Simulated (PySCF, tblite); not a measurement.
# CH₃AlCl₂: metal-cation adducts, part 3 of 4

tblite 0.8.0 and PySCF 2.14.0. Atoms count from 0. The steps go on from the part before.

## Step 18: Metal-cation adducts: wB97X-D3(BJ)/def2-TZVP

This step combines the energies above: geometries from PBE0-D3(BJ)/def2-SVP, zero-point and thermal terms from GFN2-xTB.

The job: settings as JSON, then the geometry in Å.

```
{"job": {"kind": "mc", "partners": ["Ca2+", "K+", "Li+"], "geom": {"xc": "PBE0", "basis": "def2-SVP", "d3": "d3bj", "grid": 1}, "level": {"xc": "wB97X", "basis": "def2-TZVP", "d3": "d3bj"}}, "charge": 0, "multiplicity": 1}
C     -0.791471    -0.179421     0.533905
Al     0.764849     0.156075    -0.558527
Cl     2.058335    -1.367708    -1.196348
Cl     1.281531     2.095775    -1.167297
H     -0.618499     0.199506     1.555324
H     -1.024098    -1.252323     0.605636
H     -1.673033     0.350961     0.140331
```

Output (the driver's rows laid out field by field):

```text
metal-cation adducts, wB97X-D3(BJ)/def2-TZVP // PBE0-D3(BJ)/def2-SVP

row 1
  formula                 CH3AlCaCl2
  charge                  2
  multiplicity            1
  smiles                  [CH3][Al]([Cl])[Cl].[Ca+2]
  kept                    yes
  pieces                  1
  point_group             C1
  partner                 Ca2+
  start_atom              2
  bound_to                2 Cl 2.675; 3 Cl 2.658
  nearest                 3 Cl 2.658
  parent_bonds_kept       yes
  faults                  geometry_not_converged thermal_terms_from_another_structure
  electronic              352.77
  enthalpy                356.38
  free_energy             325.99
  partner_charge          1.875

row 2
  formula                 CH3AlCl2K
  charge                  1
  multiplicity            1
  smiles                  [CH3][Al]([Cl])[Cl].[K+]
  kept                    yes
  pieces                  1
  point_group             C1
  partner                 K+
  start_atom              2
  bound_to                2 Cl 3.192; 3 Cl 3.171
  nearest                 3 Cl 3.171
  parent_bonds_kept       yes
  faults                  thermal_terms_from_another_structure
  electronic              88.1
  enthalpy                88.09
  free_energy             58.58

row 3
  formula                 CH3AlCl2Li
  charge                  1
  multiplicity            1
  smiles                  [CH3][Al]([Cl])[Cl].[Li+]
  kept                    yes
  pieces                  1
  point_group             C1
  partner                 Li+
  start_atom              2
  bound_to                2 Cl 2.377; 3 Cl 2.374
  nearest                 3 Cl 2.374
  parent_bonds_kept       yes
  faults                  thermal_terms_from_another_structure
  electronic              159.44
  enthalpy                157.86
  free_energy             127.57
  partner_charge          0.872
```

It took 5.7 min on 1 thread of Arm Neoverse V1, shared host.

Some single points behind these values are not shown above.

Energy given off on binding (kJ/mol, gas phase, 298 K for the thermal columns):

| partner | nearest atom | electronic | enthalpy | free energy |
| --- | --- | --- | --- | --- |
| Ca2+ | Cl3, 2.66 Å | 352.8 | 356.4 | 326.0 |
| K+ | Cl3, 3.17 Å | 88.1 | 88.1 | 58.6 |
| Li+ | Cl3, 2.37 Å | 159.4 | 157.9 | 127.6 |

The driver flags rows whose values are rough: a geometry that did not converge (Ca2+); thermal terms taken from another structure (Ca2+, K+, Li+).

## Step 19: Single point (CH3AlCl2): PBE0-D3(BJ)/def2-TZVP

Geometry: PBE0-D3(BJ)/def2-SVP.

The job: settings as JSON, then the geometry in Å.

```
{"job": {"kind": "sp", "xc": "PBE0", "basis": "def2-TZVP", "d3": "d3bj", "grid": 3}, "charge": 0, "multiplicity": 1}
C     -0.791471    -0.179421     0.533905
Al     0.764849     0.156075    -0.558527
Cl     2.058335    -1.367708    -1.196348
Cl     1.281531     2.095775    -1.167297
H     -0.618499     0.199506     1.555324
H     -1.024098    -1.252323     0.605636
H     -1.673033     0.350961     0.140331
```

The program printed:

```text
coarse grid: 7824 points
cycle   1  E = -1202.4350383739  dE =  1.192e-01  |g| = 4.452e-01  |ddm| = 2.099e+00
cycle   2  E = -1202.4266779639  dE =  8.360e-03  |g| = 4.981e-01  |ddm| = 7.827e-01
cycle   3  E = -1202.4875542479  dE = -6.088e-02  |g| = 3.691e-02  |ddm| = 4.018e-01
cycle   4  E = -1202.4878228576  dE = -2.686e-04  |g| = 1.588e-02  |ddm| = 4.361e-02
cycle   5  E = -1202.4878828673  dE = -6.001e-05  |g| = 1.531e-03  |ddm| = 1.481e-02
cycle   6  E = -1202.4878833321  dE = -4.649e-07  |g| = 6.021e-04  |ddm| = 1.465e-03
final grid: 100488 points
cycle   7  E = -1202.4857720843  dE = -2.154e-05  |g| = 5.934e-03  |ddm| = 1.821e-02
cycle   8  E = -1202.4857692009  dE =  2.883e-06  |g| = 6.561e-03  |ddm| = 8.191e-03
cycle   9  E = -1202.4857795768  dE = -1.038e-05  |g| = 6.022e-04  |ddm| = 4.520e-03
cycle  10  E = -1202.4857796485  dE = -7.173e-08  |g| = 9.565e-05  |ddm| = 5.204e-04
cycle  11  E = -1202.4857796504  dE = -1.879e-09  |g| = 3.435e-05  |ddm| = 1.086e-04
converged SCF energy = -1202.4857796504
```

Wall time 4.5 s (1 thread of Arm Neoverse V1, shared host); peak memory 0.72 GiB.

## Step 20: Single point (CH₃AlCaCl₂ (+2)): PBE0-D3(BJ)/def2-TZVP

Geometry: PBE0-D3(BJ)/def2-SVP.

The job: settings as JSON, then the geometry in Å.

```
{"job": {"kind": "sp", "xc": "PBE0", "basis": "def2-TZVP", "d3": "d3bj", "grid": 3}, "charge": 2, "multiplicity": 1}
C     -0.848937    -0.126664     0.551188
Al     0.713430    -0.462725    -0.473269
Cl     1.939336    -2.261899    -0.875103
Cl     1.966258     0.899056    -1.687609
H     -0.565104     0.071773     1.599216
H     -1.518179    -1.001930     0.528101
H     -1.375794     0.755294     0.151104
Ca     3.702442    -0.974745    -2.420542
```

The program printed:

```text
coarse grid: 10248 points
cycle   1  E = -1879.2775124654  dE =  8.482e-01  |g| = 4.426e-01  |ddm| = 2.738e+00
cycle   2  E = -1879.2659804379  dE =  1.153e-02  |g| = 5.184e-01  |ddm| = 1.049e+00
cycle   3  E = -1879.3381680842  dE = -7.219e-02  |g| = 4.937e-02  |ddm| = 5.174e-01
cycle   4  E = -1879.3386114064  dE = -4.433e-04  |g| = 2.450e-02  |ddm| = 5.515e-02
cycle   5  E = -1879.3387436208  dE = -1.322e-04  |g| = 5.044e-03  |ddm| = 2.259e-02
cycle   6  E = -1879.3387484924  dE = -4.872e-06  |g| = 1.560e-03  |ddm| = 4.749e-03
final grid: 120912 points
cycle   7  E = -1879.3336356292  dE = -2.666e-05  |g| = 5.806e-03  |ddm| = 1.996e-02
cycle   8  E = -1879.3336325856  dE =  3.044e-06  |g| = 6.396e-03  |ddm| = 8.927e-03
cycle   9  E = -1879.3336422865  dE = -9.701e-06  |g| = 6.241e-04  |ddm| = 5.372e-03
cycle  10  E = -1879.3336423783  dE = -9.184e-08  |g| = 1.360e-04  |ddm| = 6.134e-04
cycle  11  E = -1879.3336423826  dE = -4.244e-09  |g| = 3.215e-05  |ddm| = 1.427e-04
converged SCF energy = -1879.3336423826
```

Run time: 8.4 s. Hardware: 1 thread of Arm Neoverse V1, shared host; peak memory 0.89 GiB.

## Step 21: Single point (Ca (+2)): PBE0-D3(BJ)/def2-TZVP

Geometry: atom.

The job: settings as JSON, then the geometry in Å.

```
{"job": {"kind": "sp", "xc": "PBE0", "basis": "def2-TZVP", "d3": "d3bj", "grid": 3}, "charge": 2, "multiplicity": 1}
Ca     0.000000     0.000000     0.000000
```

The program printed:

```text
coarse grid: 2424 points
cycle   1  E = -676.7201303843  dE =  6.223e-01  |g| = 1.032e-01  |ddm| = 1.832e+00
cycle   2  E = -676.7224261138  dE = -2.296e-03  |g| = 4.191e-02  |ddm| = 1.384e-01
cycle   3  E = -676.7227052696  dE = -2.792e-04  |g| = 8.268e-04  |ddm| = 4.553e-02
cycle   4  E = -676.7227054305  dE = -1.609e-07  |g| = 5.538e-05  |ddm| = 1.223e-03
final grid: 20424 points
cycle   5  E = -676.7194202184  dE = -6.507e-07  |g| = 8.012e-04  |ddm| = 3.321e-03
cycle   6  E = -676.7194203038  dE = -8.544e-08  |g| = 3.061e-04  |ddm| = 1.154e-03
cycle   7  E = -676.7194203187  dE = -1.487e-08  |g| = 6.721e-07  |ddm| = 3.233e-04
cycle   8  E = -676.7194203187  dE =  5.684e-13  |g| = 4.289e-08  |ddm| = 7.765e-07
converged SCF energy = -676.7194203187
```

It took 0.17 s on 1 thread of Arm Neoverse V1, shared host.

## Step 22: Single point (CH3AlCl2K+): PBE0-D3(BJ)/def2-TZVP

Geometry: PBE0-D3(BJ)/def2-SVP.

The job: settings as JSON, then the geometry in Å.

```
{"job": {"kind": "sp", "xc": "PBE0", "basis": "def2-TZVP", "d3": "d3bj", "grid": 3}, "charge": 1, "multiplicity": 1}
C     -0.767294     0.079822     0.507566
Al     0.763281    -0.508921    -0.472430
Cl     1.571495    -2.478618    -0.559830
Cl     1.993602     0.704216    -1.719753
H     -0.450286     0.556331     1.449926
H     -1.432589    -0.760583     0.755938
H     -1.331299     0.828100    -0.070974
K      3.854473    -1.689997    -2.646841
```

The program printed:

```text
coarse grid: 10232 points
cycle   1  E = -1802.0473424033  dE =  2.995e-01  |g| = 4.344e-01  |ddm| = 2.244e+00
cycle   2  E = -1802.0376781676  dE =  9.664e-03  |g| = 4.880e-01  |ddm| = 8.038e-01
cycle   3  E = -1802.0971290179  dE = -5.945e-02  |g| = 3.880e-02  |ddm| = 4.147e-01
cycle   4  E = -1802.0974268725  dE = -2.979e-04  |g| = 1.682e-02  |ddm| = 4.425e-02
cycle   5  E = -1802.0974885818  dE = -6.171e-05  |g| = 2.157e-03  |ddm| = 1.512e-02
cycle   6  E = -1802.0974892855  dE = -7.037e-07  |g| = 8.838e-04  |ddm| = 2.094e-03
final grid: 120528 points
cycle   7  E = -1802.0920021512  dE = -4.533e-05  |g| = 5.768e-03  |ddm| = 2.098e-02
cycle   8  E = -1802.0920006393  dE =  1.512e-06  |g| = 5.943e-03  |ddm| = 8.039e-03
cycle   9  E = -1802.0920086366  dE = -7.997e-06  |g| = 6.417e-04  |ddm| = 4.476e-03
cycle  10  E = -1802.0920087317  dE = -9.509e-08  |g| = 1.175e-04  |ddm| = 5.935e-04
cycle  11  E = -1802.0920087345  dE = -2.813e-09  |g| = 3.424e-05  |ddm| = 1.202e-04
converged SCF energy = -1802.0920087345
```

Run time: 8.1 s. Hardware: 1 thread of Arm Neoverse V1, shared host; peak memory 0.88 GiB.

## Step 23: Single point (K+): PBE0-D3(BJ)/def2-TZVP

Geometry: atom.

The job: settings as JSON, then the geometry in Å.

```
{"job": {"kind": "sp", "xc": "PBE0", "basis": "def2-TZVP", "d3": "d3bj", "grid": 3}, "charge": 1, "multiplicity": 1}
K      0.000000     0.000000     0.000000
```

The program printed:

```text
coarse grid: 2416 points
cycle   1  E = -599.5806291682  dE =  1.188e-01  |g| = 3.951e-02  |ddm| = 8.329e-01
cycle   2  E = -599.5810185065  dE = -3.893e-04  |g| = 1.982e-02  |ddm| = 6.774e-02
cycle   3  E = -599.5810996791  dE = -8.117e-05  |g| = 3.822e-04  |ddm| = 2.419e-02
cycle   4  E = -599.5810997370  dE = -5.785e-08  |g| = 2.411e-05  |ddm| = 6.787e-04
final grid: 20040 points
cycle   5  E = -599.5783015251  dE = -9.214e-07  |g| = 1.114e-03  |ddm| = 4.435e-03
cycle   6  E = -599.5783017231  dE = -1.980e-07  |g| = 5.382e-04  |ddm| = 1.985e-03
cycle   7  E = -599.5783017834  dE = -6.023e-08  |g| = 5.115e-07  |ddm| = 6.498e-04
cycle   8  E = -599.5783017834  dE =  0.000e+00  |g| = 6.267e-08  |ddm| = 9.128e-07
converged SCF energy = -599.5783017834
```

It took 0.16 s on 1 thread of Arm Neoverse V1, shared host.

## Step 24: Single point (CH₃AlCl₂Li+): PBE0-D3(BJ)/def2-TZVP

Geometry: PBE0-D3(BJ)/def2-SVP.

The job: settings as JSON, then the geometry in Å.

```
{"job": {"kind": "sp", "xc": "PBE0", "basis": "def2-TZVP", "d3": "d3bj", "grid": 3}, "charge": 1, "multiplicity": 1}
C     -0.851277     0.075184     0.387547
Al     0.767135    -0.438407    -0.478196
Cl     1.688404    -2.379560    -0.616252
Cl     2.213820     0.741679    -1.550682
H     -0.819683    -0.225004     1.447768
H     -1.712993    -0.430763    -0.077297
H     -1.007065     1.163175     0.331318
Li     3.428758    -1.282259    -1.806486
```

The program printed:

```text
coarse grid: 8896 points
cycle   1  E = -1209.7527191001  dE =  4.159e-01  |g| = 4.215e-01  |ddm| = 2.189e+00
cycle   2  E = -1209.7416586080  dE =  1.106e-02  |g| = 4.778e-01  |ddm| = 8.191e-01
cycle   3  E = -1209.7998472451  dE = -5.819e-02  |g| = 3.842e-02  |ddm| = 4.232e-01
cycle   4  E = -1209.8001374829  dE = -2.902e-04  |g| = 1.626e-02  |ddm| = 4.115e-02
cycle   5  E = -1209.8001918016  dE = -5.432e-05  |g| = 2.626e-03  |ddm| = 1.451e-02
cycle   6  E = -1209.8001928190  dE = -1.017e-06  |g| = 1.193e-03  |ddm| = 2.539e-03
final grid: 114208 points
cycle   7  E = -1209.8031342797  dE = -5.861e-05  |g| = 5.578e-03  |ddm| = 2.493e-02
cycle   8  E = -1209.8031318983  dE =  2.381e-06  |g| = 5.871e-03  |ddm| = 7.437e-03
cycle   9  E = -1209.8031404349  dE = -8.537e-06  |g| = 6.234e-04  |ddm| = 4.570e-03
cycle  10  E = -1209.8031405230  dE = -8.809e-08  |g| = 1.616e-04  |ddm| = 5.344e-04
cycle  11  E = -1209.8031405291  dE = -6.087e-09  |g| = 2.896e-05  |ddm| = 1.354e-04
converged SCF energy = -1209.8031405291
```

Run time: 5.6 s. Hardware: 1 thread of Arm Neoverse V1, shared host; peak memory 0.8 GiB.

## Step 25: Single point (Li+): PBE0-D3(BJ)/def2-TZVP

Geometry: atom.

The job: settings as JSON, then the geometry in Å.

```
{"job": {"kind": "sp", "xc": "PBE0", "basis": "def2-TZVP", "d3": "d3bj", "grid": 3}, "charge": 1, "multiplicity": 1}
Li     0.000000     0.000000     0.000000
```

The program printed:

```text
coarse grid: 1080 points
cycle   1  E = -7.2619347283  dE =  1.813e-01  |g| = 2.682e-02  |ddm| = 6.530e-01
cycle   2  E = -7.2620187099  dE = -8.398e-05  |g| = 4.419e-03  |ddm| = 1.178e-02
cycle   3  E = -7.2620201147  dE = -1.405e-06  |g| = 9.522e-05  |ddm| = 1.376e-03
final grid: 13728 points
cycle   4  E = -7.2623986662  dE = -3.257e-08  |g| = 8.416e-05  |ddm| = 1.620e-04
cycle   5  E = -7.2623986667  dE = -5.905e-10  |g| = 1.264e-05  |ddm| = 3.258e-05
converged SCF energy = -7.2623986667
```

Wall time 0.06 s (1 thread of Arm Neoverse V1, shared host).

## Step 26: Metal-cation adducts: PBE0-D3(BJ)/def2-TZVP

This step combines the energies above: geometries from PBE0-D3(BJ)/def2-SVP, zero-point and thermal terms from GFN2-xTB.

The job: settings as JSON, then the geometry in Å.

```
{"job": {"kind": "mc", "partners": ["Ca2+", "K+", "Li+"], "geom": {"xc": "PBE0", "basis": "def2-SVP", "d3": "d3bj", "grid": 1}, "level": {"xc": "PBE0", "basis": "def2-TZVP", "d3": "d3bj", "grid": 3}}, "charge": 0, "multiplicity": 1}
C     -0.791471    -0.179421     0.533905
Al     0.764849     0.156075    -0.558527
Cl     2.058335    -1.367708    -1.196348
Cl     1.281531     2.095775    -1.167297
H     -0.618499     0.199506     1.555324
H     -1.024098    -1.252323     0.605636
H     -1.673033     0.350961     0.140331
```

Output (the driver's rows laid out field by field):

```text
metal-cation adducts, PBE0-D3(BJ)/def2-TZVP // PBE0-D3(BJ)/def2-SVP

row 1
  formula                 CH3AlCaCl2
  charge                  2
  multiplicity            1
  smiles                  [CH3][Al]([Cl])[Cl].[Ca+2]
  kept                    yes
  pieces                  1
  point_group             C1
  partner                 Ca2+
  start_atom              2
  bound_to                2 Cl 2.675; 3 Cl 2.658
  nearest                 3 Cl 2.658
  parent_bonds_kept       yes
  faults                  geometry_not_converged thermal_terms_from_another_structure
  electronic              337.23
  enthalpy                340.83
  free_energy             310.45
  partner_charge          1.872

row 2
  formula                 CH3AlCl2K
  charge                  1
  multiplicity            1
  smiles                  [CH3][Al]([Cl])[Cl].[K+]
  kept                    yes
  pieces                  1
  point_group             C1
  partner                 K+
  start_atom              2
  bound_to                2 Cl 3.192; 3 Cl 3.171
  nearest                 3 Cl 3.171
  parent_bonds_kept       yes
  faults                  thermal_terms_from_another_structure
  electronic              73.32
  enthalpy                73.32
  free_energy             43.8

row 3
  formula                 CH3AlCl2Li
  charge                  1
  multiplicity            1
  smiles                  [CH3][Al]([Cl])[Cl].[Li+]
  kept                    yes
  pieces                  1
  point_group             C1
  partner                 Li+
  start_atom              2
  bound_to                2 Cl 2.377; 3 Cl 2.374
  nearest                 3 Cl 2.374
  parent_bonds_kept       yes
  faults                  thermal_terms_from_another_structure
  electronic              144.3
  enthalpy                142.72
  free_energy             112.44
  partner_charge          0.874
```

Wall time 27 s (1 thread of Arm Neoverse V1, shared host).

Energy given off on binding (kJ/mol, gas phase, 298 K for the thermal columns):

| partner | nearest atom | electronic | enthalpy | free energy |
| --- | --- | --- | --- | --- |
| Ca2+ | Cl3, 2.66 Å | 337.2 | 340.8 | 310.4 |
| K+ | Cl3, 3.17 Å | 73.3 | 73.3 | 43.8 |
| Li+ | Cl3, 2.37 Å | 144.3 | 142.7 | 112.4 |

The driver flags rows whose values are rough: a geometry that did not converge (Ca2+); thermal terms taken from another structure (Ca2+, K+, Li+).

## Step 27: Single point (CH3AlCl2): BHandHLYP/def2-TZVP

Geometry: PBE0-D3(BJ)/def2-SVP.

The job: settings as JSON, then the geometry in Å.

```
{"job": {"kind": "sp", "xc": "BHandHLYP", "basis": "def2-TZVP", "grid": 2}, "charge": 0, "multiplicity": 1}
C     -0.791471    -0.179421     0.533905
Al     0.764849     0.156075    -0.558527
Cl     2.058335    -1.367708    -1.196348
Cl     1.281531     2.095775    -1.167297
H     -0.618499     0.199506     1.555324
H     -1.024098    -1.252323     0.605636
H     -1.673033     0.350961     0.140331
```

The program printed:

```text
coarse grid: 7824 points
cycle   1  E = -1202.8879113186  dE =  1.353e-01  |g| = 3.867e-01  |ddm| = 2.020e+00
cycle   2  E = -1202.9057381386  dE = -1.783e-02  |g| = 3.289e-01  |ddm| = 6.135e-01
cycle   3  E = -1202.9312264864  dE = -2.549e-02  |g| = 2.345e-02  |ddm| = 2.739e-01
cycle   4  E = -1202.9313563817  dE = -1.299e-04  |g| = 8.456e-03  |ddm| = 2.623e-02
cycle   5  E = -1202.9313749815  dE = -1.860e-05  |g| = 2.824e-03  |ddm| = 1.084e-02
cycle   6  E = -1202.9313772265  dE = -2.245e-06  |g| = 5.246e-04  |ddm| = 2.522e-03
final grid: 62712 points
cycle   7  E = -1202.9265489626  dE = -8.393e-06  |g| = 3.337e-03  |ddm| = 1.261e-02
cycle   8  E = -1202.9265493295  dE = -3.669e-07  |g| = 2.778e-03  |ddm| = 4.023e-03
cycle   9  E = -1202.9265510513  dE = -1.722e-06  |g| = 2.145e-04  |ddm| = 1.930e-03
cycle  10  E = -1202.9265510621  dE = -1.080e-08  |g| = 4.368e-05  |ddm| = 1.819e-04
cycle  11  E = -1202.9265510626  dE = -4.923e-10  |g| = 9.288e-06  |ddm| = 4.268e-05
converged SCF energy = -1202.9265510626
```

It took 3.6 s on 1 thread of Arm Neoverse V1, shared host; peak memory 0.59 GiB.

## Step 28: Single point (CH3AlCaCl2 (+2)): BHandHLYP/def2-TZVP

Geometry: PBE0-D3(BJ)/def2-SVP.

The job: settings as JSON, then the geometry in Å.

```
{"job": {"kind": "sp", "xc": "BHandHLYP", "basis": "def2-TZVP", "grid": 2}, "charge": 2, "multiplicity": 1}
C     -0.848937    -0.126664     0.551188
Al     0.713430    -0.462725    -0.473269
Cl     1.939336    -2.261899    -0.875103
Cl     1.966258     0.899056    -1.687609
H     -0.565104     0.071773     1.599216
H     -1.518179    -1.001930     0.528101
H     -1.375794     0.755294     0.151104
Ca     3.702442    -0.974745    -2.420542
```

The program printed:

```text
coarse grid: 10248 points
cycle   1  E = -1879.9124641291  dE =  9.027e-01  |g| = 3.945e-01  |ddm| = 2.672e+00
cycle   2  E = -1879.9421078336  dE = -2.964e-02  |g| = 3.149e-01  |ddm| = 7.996e-01
cycle   3  E = -1879.9668440919  dE = -2.474e-02  |g| = 3.756e-02  |ddm| = 3.035e-01
cycle   4  E = -1879.9671697818  dE = -3.257e-04  |g| = 1.195e-02  |ddm| = 3.944e-02
cycle   5  E = -1879.9672034095  dE = -3.363e-05  |g| = 4.457e-03  |ddm| = 1.231e-02
cycle   6  E = -1879.9672083750  dE = -4.966e-06  |g| = 8.917e-04  |ddm| = 4.308e-03
final grid: 75784 points
cycle   7  E = -1879.9593955994  dE = -1.070e-05  |g| = 2.506e-03  |ddm| = 1.355e-02
cycle   8  E = -1879.9593958624  dE = -2.631e-07  |g| = 1.853e-03  |ddm| = 3.003e-03
cycle   9  E = -1879.9593965800  dE = -7.176e-07  |g| = 2.428e-04  |ddm| = 1.490e-03
cycle  10  E = -1879.9593965947  dE = -1.472e-08  |g| = 5.107e-05  |ddm| = 2.038e-04
cycle  11  E = -1879.9593965954  dE = -6.244e-10  |g| = 1.227e-05  |ddm| = 4.386e-05
converged SCF energy = -1879.9593965954
```

Run time: 6.8 s. Hardware: 1 thread of Arm Neoverse V1, shared host; peak memory 0.74 GiB.

## Step 29: Single point (Ca (+2)): BHandHLYP/def2-TZVP

Geometry: atom.

The job: settings as JSON, then the geometry in Å.

```
{"job": {"kind": "sp", "xc": "BHandHLYP", "basis": "def2-TZVP", "grid": 2}, "charge": 2, "multiplicity": 1}
Ca     0.000000     0.000000     0.000000
```

The program printed:

```text
coarse grid: 2424 points
cycle   1  E = -676.9137268881  dE =  6.217e-01  |g| = 9.742e-02  |ddm| = 1.831e+00
cycle   2  E = -676.9158041987  dE = -2.077e-03  |g| = 3.242e-02  |ddm| = 1.236e-01
cycle   3  E = -676.9159620482  dE = -1.578e-04  |g| = 1.103e-03  |ddm| = 3.516e-02
cycle   4  E = -676.9159623673  dE = -3.191e-07  |g| = 4.364e-05  |ddm| = 1.726e-03
final grid: 13080 points
cycle   5  E = -676.9130201485  dE = -1.024e-07  |g| = 2.374e-04  |ddm| = 1.168e-03
cycle   6  E = -676.9130201566  dE = -8.058e-09  |g| = 7.262e-05  |ddm| = 3.197e-04
converged SCF energy = -676.9130201566
```


## Step 30: Single point (CH3AlCl2K+): BHandHLYP/def2-TZVP

Geometry: PBE0-D3(BJ)/def2-SVP.

The job: settings as JSON, then the geometry in Å.

```
{"job": {"kind": "sp", "xc": "BHandHLYP", "basis": "def2-TZVP", "grid": 2}, "charge": 1, "multiplicity": 1}
C     -0.767294     0.079822     0.507566
Al     0.763281    -0.508921    -0.472430
Cl     1.571495    -2.478618    -0.559830
Cl     1.993602     0.704216    -1.719753
H     -0.450286     0.556331     1.449926
H     -1.432589    -0.760583     0.755938
H     -1.331299     0.828100    -0.070974
K      3.854473    -1.689997    -2.646841
```

The program printed:

```text
coarse grid: 10232 points
cycle   1  E = -1802.6782847056  dE =  3.210e-01  |g| = 3.769e-01  |ddm| = 2.173e+00
cycle   2  E = -1802.6959202649  dE = -1.764e-02  |g| = 3.142e-01  |ddm| = 6.307e-01
cycle   3  E = -1802.7195593390  dE = -2.364e-02  |g| = 2.516e-02  |ddm| = 2.735e-01
cycle   4  E = -1802.7197064356  dE = -1.471e-04  |g| = 7.975e-03  |ddm| = 2.730e-02
cycle   5  E = -1802.7197218805  dE = -1.544e-05  |g| = 2.737e-03  |ddm| = 9.712e-03
cycle   6  E = -1802.7197237232  dE = -1.843e-06  |g| = 2.348e-04  |ddm| = 2.324e-03
final grid: 75384 points
cycle   7  E = -1802.7119367300  dE = -1.852e-05  |g| = 2.929e-03  |ddm| = 1.477e-02
cycle   8  E = -1802.7119371828  dE = -4.529e-07  |g| = 2.237e-03  |ddm| = 3.236e-03
cycle   9  E = -1802.7119382602  dE = -1.077e-06  |g| = 2.470e-04  |ddm| = 1.605e-03
cycle  10  E = -1802.7119382757  dE = -1.552e-08  |g| = 6.829e-05  |ddm| = 2.023e-04
cycle  11  E = -1802.7119382768  dE = -1.084e-09  |g| = 1.125e-05  |ddm| = 5.147e-05
converged SCF energy = -1802.7119382768
```

Run time: 6.7 s. Hardware: 1 thread of Arm Neoverse V1, shared host; peak memory 0.73 GiB.

(Part 3 of 4 ends here.)
